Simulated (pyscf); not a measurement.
1,1-elimination: H₃C–InH₂ → H₃C–In [singlet] + H₂

Gas phase, singlet surface, charge 0. Bonds broken: In2–H6, In2–H7. Bonds formed: H6–H7. PySCF, gas phase, ωB97X-D3(BJ)/def2-SVP geometries.

Transition state (Å):

```xyz
7

C      0.3665    -1.0796     0.2060
In    -0.0836     0.9173     0.8442
H      0.5669    -1.7029     1.0893
H     -0.4776    -1.4928    -0.3606
H      1.2683    -1.0620    -0.4225
H      1.6499     1.3234     1.8124
H      0.5543     2.2441     1.6985
```

One imaginary mode, 1445i cm⁻¹; descent along it reached the two sides named.

```tsv
bond	change	reactant side (Å)	saddle	product side
In2–H6	breaks	1.734	2.027	3.0
In2–H7	breaks	1.733	1.702	3.0
H6–H7	forms	3.0	1.436	0.761
```

Electronic energies relative to the reactant's lowest minimum found (kJ/mol):

| level | barrier | reaction energy | reverse barrier |
|---|---|---|---|
| ωB97X-D3(BJ)/def2-TZVP | 250.5 | +20.9 | 229.6 |
| PBE/def2-TZVP | 191.3 | -3.4 | 194.7 |
| r²SCAN/def2-TZVP | 207.1 | +10.8 | 196.4 |
| B3LYP-D3(BJ)/def2-TZVP | 212.8 | -11.7 | 224.6 |
| PBE0-D3(BJ)/def2-TZVP | 218.3 | +11.1 | 207.1 |
| M06-2X/def2-TZVP | 236.0 | -2.9 | 238.9 |
| ωB97M-D3(BJ)/def2-TZVP | 239.5 | +10.6 | 228.9 |
| HF/def2-TZVP | 295.2 | +9.4 | 285.8 |

With ωB97M-D3(BJ)/def2-TZVP energies and thermal terms (ideal gas, 1 atm, RRHO with modes under 100 cm⁻¹ raised to 100, one conformer, R ln 2 added for the reactant as if it were chiral, which it is not, so ΔG‡ and ΔG stand too high by RT ln 2), in kJ/mol:

| T (K) | ΔH‡ | ΔG‡ | ΔH | ΔG |
|---|---|---|---|---|
| 298 | 232.8 | 235.6 | +7.1 | -20.3 |
| 600 | 231.4 | 239.0 | +7.9 | -48.7 |
| 900 | 229.7 | 243.1 | +5.9 | -76.6 |
| 1200 | 227.8 | 247.8 | +2.5 | -103.6 |

This is the saddle that the search found; another between the same sides may lie lower. Elements past Kr carry the def2 core potentials, without spin-orbit coupling.
